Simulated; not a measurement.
# RbSn: from a trial structure to a relaxed crystal

Computed with an electronic-structure code, DFT PBE, scalar-relativistic, plane waves, PAW. Cutoff 420 eV, Γ-centred k mesh, Gaussian smearing, no spin polarisation in the final step.

The start puts RbSn on the AuCd (B19) structure type (Pmma, No. 51), with Rb in place of Cd, Sn in place of Au, at a guessed volume.

```
Rb Sn
1.0
     5.83136    0.00000    0.00000
     0.00000    3.85899    0.00000
     0.00000    0.00000    5.95387
Rb Sn
2 2
Direct
  0.75000 0.00000 0.68700
  0.25000 0.00000 0.31300
  0.75000 0.50000 0.18800
  0.25000 0.50000 0.81200
```

Cell and atoms relax at zero pressure; the relaxation can't lower the symmetry of the start. After a coarse first stage the cell is made exact in the group found at 0.06 Å.

Energies over the elements count from the elements' standard structures at the same level, with no empirical corrections.

Problem. Describe the relaxed structure.

Solution. It keeps Pmma (No. 51), but not the shape of the type it started on. Conventional cell: a = 5.095 Å, b = 4.103 Å, c = 7.826 Å. Rb has 4 Sn at 3.64 Å, 4 Rb at 3.87–4.10 Å and 2 Sn at 3.89 Å; around Sn lie 2 Sn at 3.06 Å.

```
Rb Sn
1.0
     5.09540    0.00000    0.00000
     0.00000    4.10333    0.00000
     0.00000    0.00000    7.82609
Rb Sn
2 2
Direct
  0.75000 0.00000 0.68631
  0.25000 0.00000 0.31369
  0.75000 0.50000 0.10836
  0.25000 0.50000 0.89164
```

Problem. What are its volume, energy, density and gap?

Solution. The volume per atom is 40.91 Å³ and the density is 4.14 g/cm³. The energy over the elements is -0.08 eV/atom and the gap on the 10×12×6 mesh is 0 eV (a metal).

The final run used a 10×12×6 mesh on its 4-atom cell and 0.10 eV smearing. The k mesh leaves about 4 meV/atom of noise in metals. A structure relaxed within its symmetry needn't be a true minimum. The steps took roughly 4 core-minutes in all.